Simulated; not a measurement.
The input, for the program:

```yaml
crystal:
  periodic: [false, false, false]
  atoms:
    - {symbol: Si, position_ang: [0.000000, 0.000000, 0.000000]}
    - {symbol: As, position_ang: [0.000000, 0.000000, 2.339600]}
basis:
  gaussian: {orbitals: 6-31G}
total_charge: 1
magnetization: {spin_polarized: true, initial_magnetization: 0}
correlation: {method: ccsdt, electrons: outside_noble_gas, diis_vectors: 12}
scf: {lower_state_search: off}
output: {forces: true}
```

```sh
$ dft run in.yaml --threads 1 --pin off --events-out ev --progress --plain --max-ram 2393MiB
```

(1) Roughly how long does this take on 1 thread of Arm Neoverse V1, shared host, and how much host memory?

```
these checks for a lower state are left out or cut short: starts, cluster_reference, orbital_swaps, neighbouring_geometries, increment
669 factors; integrals over basis functions are off by at most 1.2e-7 eV
mean field evaluation 1: about -68632.4299 eV, gradient 1.6e1 eV
mean field evaluation 2: about -68632.4688 eV, gradient 1.6e1 eV
mean field evaluation 4: about -68635.1366 eV, gradient 1.2e0 eV
mean field evaluation 8: about -68635.1598 eV, gradient 2.1e-3 eV
mean field evaluation 16: about -68635.2602 eV, gradient 7.1e-1 eV
mean field evaluation 32: about -68638.0420 eV, gradient 5.5e-1 eV
mean field evaluation 64: about -68638.0836 eV, gradient 1.5e-6 eV
mean field -68638.08356985 eV, -2522.4030466279 hartree, gradient 1.5e-6 eV, S^2 1.765191; 3 other end points of the search recorded, 0 dependent functions left out
19 core orbitals not correlated: weight in the atoms' cores, before any rotation towards them, 0.999 or more for the frozen orbitals, at most 0.000 for the correlated occupied ones
reference -68638.08356985 eV, -2522.4030466279 hartree; 4, 4 occupied and 19, 19 virtual orbitals, 669 factors
second order -1.30894746 eV of doubles, -0.00000000 eV of singles
cycle   1  -1.62243339 eV  change   -3.1e-1 eV  update   9.0e-2
cycle   2  -1.95583718 eV  change   -3.3e-1 eV  update   6.2e-2
cycle   3  -2.08837564 eV  change   -1.3e-1 eV  update   4.8e-2
...
cycle  24  -2.60986760 eV  change   -6.8e-6 eV  update   9.5e-6
cycle  25  -2.60986138 eV  change    6.2e-6 eV  update   6.2e-6
cycle  26  -2.60986190 eV  change   -5.2e-7 eV  update   3.9e-6
cycle  27  -2.60986168 eV  change    2.2e-7 eV  update   2.2e-6
cycle  28  -2.60986229 eV  change   -6.0e-7 eV  update   1.3e-6
cycle  29  -2.60986274 eV  change   -4.6e-7 eV  update   8.7e-7
cycle  30  -2.60986305 eV  change   -3.0e-7 eV  update   5.5e-7
cycle  31  -2.60986336 eV  change   -3.2e-7 eV  update   3.6e-7
cycle  32  -2.60986272 eV  change    6.4e-7 eV  update   2.5e-7
cycle  33  -2.60986270 eV  change    1.9e-8 eV  update   1.5e-7
WARN: these amplitudes may be one of several solutions (largest doubles amplitude 0.52, level shift 0.00 eV)
the calculation of the forces begins
Total energy: -68640.69343255 eV, -2522.4989573132 hartree
Atom 0 at     0.000000     0.000000     0.000000 Å, force    -0.000000    -0.000000     0.036260 eV/Å
Atom 1 at     0.000000     0.000000     2.339600 Å, force     0.000000     0.000000    -0.036260 eV/Å
Dipole moment:    -0.000000    -0.000000    -0.676405 e Å
Checks for a lower state left out: starts, cluster_reference, orbital_swaps, neighbouring_geometries, increment
```

Forces (eV/Å):
```
Si   0.000  0.000  0.036
As   0.000  0.000 -0.036
```

## Answers

(1) 15 s wall and 0.19 GiB.
